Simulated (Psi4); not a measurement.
C₃H₉N, triplet, at the geometry of the source list (a higher spin typed on purpose: for a closed-shell molecule this is an excited state). Base run: HF/pcseg-1 (Psi4).

Input for Psi4:
```
memory 2 GB

molecule mol {
0 3
C    -0.357600    1.300200    0.294800
N    -0.136800   -0.123200    0.438700
C     1.266800   -0.452700    0.309200
C    -0.942000   -0.877000   -0.498700
H    -0.066700    1.678000   -0.698900
H     0.221400    1.828800    1.050400
H    -1.413400    1.514700    0.452500
H     1.673700   -0.200100   -0.683500
H     1.399100   -1.520300    0.477400
H     1.831600    0.091100    1.064700
H    -0.692900   -0.654800   -1.549100
H    -0.790500   -1.941000   -0.323500
H    -1.992700   -0.643600   -0.334100
}

set {
  basis pcseg-1
  reference uhf
}

energy('scf')
print_variables()
```

The base run was repeated with changes; each row names its change, and settings that it needs were set with it.

```tsv
change	ΔE vs base (eV)	point group used	SCF cycles
base	0.00	c1	12
jitter_ang = 0.002	-0.01	c1	12
molecule keys = symmetry c1, no_reorient, no_com	0.00	c1	12
molecule keys = no_reorient	0.00	c1	12
molecule keys = symmetry c1	0.00	c1	12
```

Open shells are given as the SCF converged; they aren't shown to be the lowest states, and a large step between rows can be another state.
